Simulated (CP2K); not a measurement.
**HNO3 (nitric acid) at HF/STO-3G**

What is the vertical ionisation energy of HNO3 (nitric acid) at HF/STO-3G? 

The calculation is run with CP2K 2026.2.

5 further runs of the same task are left out: 4 that didn't finish, 1 set aside as unsound or not needed.

### 1 The structure to begin with

The species is HNO3 (5 atoms), meant as a singlet with charge 0. As SMILES, `O=[N+]([O-])O`. Geometry: relaxed at PBE0-D4/def2-TZVP. This is one conformer, not always the lowest.

Bond lengths: O1–N2 1.186 Å, N2–O3 1.201 Å, N2–O4 1.385 Å, O4–H5 0.970 Å. Angles: O1–N2–O3 130.2°, O1–N2–O4 114.2°, O3–N2–O4 115.7°, N2–O4–H5 103.1°.

### 2 The energy at HF/STO-3G

The input, molecule.xyz:

```xyz
5

O      1.317870    -0.315800     0.746500
N      0.253090    -0.279730     0.226190
O     -0.596440    -1.123960     0.141450
O     -0.044080     0.932950    -0.373960
H     -0.930440     0.786540    -0.740170
```

The input, molecule.inp:

```
&force_eval
   method Quickstep
   &dft
      basis_set_file_name ./sto_3g.basis
      potential_file_name POTENTIAL
      ! Quickstep
      &qs
         method GAPW
         eps_default 1.0E-10
      &end qs
      &mgrid
         cutoff 280
         rel_cutoff 50
         ngrids 4
      &end mgrid
      &poisson
         periodic NONE
         poisson_solver MULTIPOLE
      &end poisson
      &scf
         scf_guess ATOMIC
         eps_scf 1.0E-07
         max_scf 80
         added_mos 3
         &diagonalization
            algorithm STANDARD
         &end diagonalization
         &mixing
            method DIRECT_P_MIXING
            alpha 0.4
         &end mixing
      &end scf
      &xc
         &xc_functional NONE
         &end xc_functional
         ! exact exchange
         &hf
            fraction 1
            &screening
               eps_schwarz 1.0E-10
            &end screening
            &memory
               max_memory 1050
            &end memory
         &end hf
      &end xc
      ! extra output
      &print
         &moments
            periodic F
            reference COM
            max_moment 1
         &end moments
         &mo ON
            energies T
            occupation_numbers T
            ndigits 6
            &each
               qs_scf 0
            &end each
            add_last NUMERIC
         &end mo
         &lowdin ON
         &end lowdin
         &hirshfeld OFF
         &end hirshfeld
         &mo_molden ON
            ndigits 8
         &end mo_molden
      &end print
   &end dft
   &subsys
      &cell
         abc 9.2 9.1 8.5
         periodic NONE
      &end cell
      &topology
         coord_file_name molecule.xyz
         coord_file_format XYZ
         &center_coordinates
         &end center_coordinates
      &end topology
      &kind O
         basis_set STO-3G
         potential ALL
         lebedev_grid 194
         radial_grid 100
      &end kind
      &kind N
         basis_set STO-3G
         potential ALL
         lebedev_grid 194
         radial_grid 100
      &end kind
      &kind H
         basis_set STO-3G
         potential ALL
         lebedev_grid 194
         radial_grid 100
      &end kind
   &end subsys
&end force_eval

&global
   project_name molecule
   run_type ENERGY
   print_level MEDIUM
&end global
```

Run with:

```console
$ OMP_NUM_THREADS=1 cp2k.psmp molecule.inp > molecule.out
```

Log:

```text
CP2K| version string:                                       CP2K version 2026.2
 CP2K| Input file name                                              molecule.inp

 GLOBAL| Basis set file name                                      ./sto_3g.basis
 GLOBAL| Potential file name                                           POTENTIAL
 GLOBAL| Coordinate file name                                       molecule.xyz
 GLOBAL| Method name                                                        CP2K
 GLOBAL| Project name                                                   molecule
 GLOBAL| Run type                                                         ENERGY
 GLOBAL| FFT library                                                       FFTW3
 GLOBAL| Diagonalization library                                       ScaLAPACK
 GLOBAL| Global print level                                               MEDIUM
 GLOBAL| Total number of message passing processes                             1
 GLOBAL| Number of threads for this process                                    1
 GLOBAL| CPU model name                                                  UNKNOWN

 CELL| Volume [angstrom^3]:                                           711.620000
 CELL| Vector a [angstrom]:       9.200     0.000     0.000   |a| =     9.200000
 CELL| Vector b [angstrom]:       0.000     9.100     0.000   |b| =     9.100000
 CELL| Vector c [angstrom]:       0.000     0.000     8.500   |c| =     8.500000
 CELL| Angle (b,c), alpha [degree]:                                    90.000000
 CELL| Angle (a,c), beta  [degree]:                                    90.000000
 CELL| Angle (a,b), gamma [degree]:                                    90.000000
 CELL| Numerically orthorhombic:                                             YES
 CELL| Periodicity                                                          NONE

 GENERATE|  Preliminary Number of Bonds generated:                             0
 GENERATE|  Achieved consistency in connectivity generation.

 PW_GRID| Information for grid number                                          1
 PW_GRID| Cutoff [a.u.]                                                     37.6
 PW_GRID| spherical cutoff:                                                   NO
 PW_GRID|   Bounds   1              0      49                Points:          50
 PW_GRID|   Bounds   2              0      49                Points:          50
 PW_GRID|   Bounds   3              0      49                Points:          50
 PW_GRID| Volume element (a.u.^3)  0.3842E-01     Volume (a.u.^3)      4802.2499
 PW_GRID| Grid span                                                    HALFSPACE

 DFT| Spin restricted Kohn-Sham (RKS) calculation                            RKS
 DFT| Multiplicity                                                             1
 DFT| Number of spin states                                                    1
 DFT| Charge                                                                   0
 DFT| Self-interaction correction (SIC)                                       NO
 DFT| Cutoffs: density                                              1.000000E-10
 DFT|          gradient                                             1.000000E-10
 DFT|          tau                                                  1.000000E-10
 DFT|          cutoff_smoothing_range                               0.000000E+00
 DFT| XC density smoothing                                                  NONE
 DFT| XC derivatives                                                          PW

 FUNCTIONAL| NO EXCHANGE-CORRELATION FUNCTIONAL USED.

[... 203 lines left out ...]
  Step     Update method      Time    Convergence         Total energy    Change
[... 1 line left out ...]
  Decoupling Energy:                                               0.0000000156
[... 2 lines left out ...]
  Decoupling Energy:                                               0.0001199096
[... 1 line left out ...]
  Decoupling Energy:                                               0.0002177525
[... 1 line left out ...]
  Decoupling Energy:                                               0.0002587467
[... 1 line left out ...]
  Decoupling Energy:                                               0.0002735866
[... 1 line left out ...]
  Decoupling Energy:                                               0.0002772972
[... 1 line left out ...]
  Decoupling Energy:                                               0.0002764539
[... 1 line left out ...]
  Decoupling Energy:                                               0.0002587060
[... 1 line left out ...]
  Decoupling Energy:                                               0.0002597169
[... 1 line left out ...]
  Decoupling Energy:                                               0.0002601836
[... 1 line left out ...]
  Decoupling Energy:                                               0.0002597267
[... 1 line left out ...]
  Decoupling Energy:                                               0.0002603244
[... 1 line left out ...]
  Decoupling Energy:                                               0.0002603776
[... 1 line left out ...]
  Decoupling Energy:                                               0.0002602941
[... 1 line left out ...]
  Decoupling Energy:                                               0.0002603136
[... 1 line left out ...]
  Decoupling Energy:                                               0.0002603010
[... 1 line left out ...]
  Decoupling Energy:                                               0.0002602992
[... 1 line left out ...]
  Decoupling Energy:                                               0.0002602994
[... 1 line left out ...]
  Decoupling Energy:                                               0.0002602986
[... 1 line left out ...]
  Decoupling Energy:                                               0.0002602987
[... 1 line left out ...]
  Decoupling Energy:                                               0.0002602988
[... 2 lines left out ...]
  *** SCF run converged in    21 steps ***

  Electronic density on regular grids:        -23.2275083007        8.7724916993
  Core density on regular grids:                0.9999999999      -31.0000000001
  Hard and soft densities (Lebedev):          -35.9911407600      -27.2185695116
  Total Rho_soft + Rho1_hard - Rho1_soft      -32.0000795491
  Total charge density (r-space):             -31.0000795492
  Total Rho_soft + Rho0_soft (g-space):        -0.0000796260

  Overlap energy of the core charge distribution:               0.00000019862795
  Self energy of the core charge distribution:               -267.94041138565962
  Core Hamiltonian energy:                                    -23.63387249489679
  Hartree energy:                                              76.34384853929082
  Exchange-correlation energy:                                  0.00000000000000
  Hartree-Fock Exchange energy:                               -31.83663175528158

  GAPW| Exc from hard and soft atomic rho1:                     0.00000000000000
  GAPW| local Eh = 1 center integrals:                        -28.57395251601542

  Total energy:                                              -275.64101941393460

 MO| EIGENVALUES AND OCCUPATION NUMBERS
 MO|
 MO|  Index      Eigenvalue [a.u.]        Eigenvalue [eV]             Occupation
 MO|      1             -20.398106            -555.060687               2.000000
 MO|      2             -20.326717            -553.118104               2.000000
 MO|      3             -20.302473            -552.458383               2.000000
[... 15 lines of this table left out ...]
 MO|     19               0.568755              15.476614               0.000000
 MO| Sum:                                                              32.000000
 MO| E(Fermi):           -0.332097 a.u.         -9.036821 eV
 MO| Band gap:            0.547595 a.u.         14.900830 eV

 !-----------------------------------------------------------------------------!
                     Mulliken Population Analysis

 #  Atom  Element  Kind  Atomic population                           Net charge
       1     O        1          8.165421                             -0.165421
       2     N        2          6.686027                              0.313973
       3     O        1          8.208391                             -0.208391
       4     O        1          8.188600                             -0.188600
       5     H        3          0.751560                              0.248440
 # Total charge                             32.000000                 -0.000000

 !-----------------------------------------------------------------------------!

 LOWDIN POPULATION ANALYSIS

 #  Atom  Element  Kind  Atomic population                           Net charge
       1     O        1          8.197468                             -0.197468
       2     N        2          6.604390                              0.395610
       3     O        1          8.243793                             -0.243793
       4     O        1          8.133221                             -0.133221
       5     H        3          0.821128                              0.178872
 # Total charge                             32.000000                 -0.000000

 ELECTRIC/MAGNETIC MOMENTS
  Reference Point [Bohr]              8.72986094      8.44183075      8.34461354
  Charges
    Electronic=    -32.00000000    Core=    32.00000000    Total=    -0.00000000
  Dipoles are based on the traditional operator.
  Dipole moment [Debye]
    X= -0.1574343E+01 Y=  0.1007735E+01 Z= -0.1130824E+01  Total=      2.1846849

 ENERGY| Total FORCE_EVAL ( QS ) energy [hartree]           -275.641019413934600

 MEMORY| Estimated peak process memory [MiB]                                 429

 -------------------------------------------------------------------------------
 ----                             MULTIGRID INFO                            ----
 -------------------------------------------------------------------------------
 count for grid        1:           1494          cutoff [a.u.]          140.00
 count for grid        2:            365          cutoff [a.u.]           46.67
 count for grid        3:             74          cutoff [a.u.]           15.56
 count for grid        4:              4          cutoff [a.u.]            5.19
 total gridlevel count  :           1937

 -------------------------------------------------------------------------------
 -                                                                             -
 -                                T I M I N G                                  -
 -                                                                             -
 -------------------------------------------------------------------------------
 SUBROUTINE                       CALLS  ASD         SELF TIME        TOTAL TIME
                                MAXIMUM       AVERAGE  MAXIMUM  AVERAGE  MAXIMUM
 CP2K                                 1  1.0    0.010    0.010    3.427    3.427
 qs_energies                          1  2.0    0.000    0.000    3.223    3.223
 scf_env_do_scf                       1  3.0    0.000    0.000    3.112    3.112
 scf_env_do_scf_inner_loop           21  4.0    0.001    0.001    3.112    3.112
 fft_wrap_pw1pw2                    237  9.3    0.002    0.002    2.198    2.198
 qs_ks_update_qs_env                 21  5.0    0.000    0.000    2.123    2.123
 rebuild_ks_matrix                   21  6.0    0.000    0.000    2.122    2.122
 qs_ks_build_kohn_sham_matrix        21  7.0    0.002    0.002    2.122    2.122
 fft_wrap_pw1pw2_140                108 10.1    0.030    0.030    2.063    2.063
 fft3d_s                            238 11.3    1.347    1.347    1.354    1.354
 qs_rho_update_rho_low               22  5.0    0.000    0.000    1.031    1.031
 calculate_rho_elec                  22  6.0    0.053    0.053    1.029    1.029
 density_rs2pw                       22  7.0    0.001    0.001    0.934    0.934
 pw_gather_s                        131 10.8    0.619    0.619    0.619    0.619
 sum_up_and_integrate                21  8.0    0.000    0.000    0.596    0.596
 -------------------------------------------------------------------------------

 -------------------------------------------------------------------------------
```

Wall time 3.9 s (1 thread of Arm Neoverse V2, shared host); peak memory 0.42 GiB.

(Part 1 of 2 ends here.)
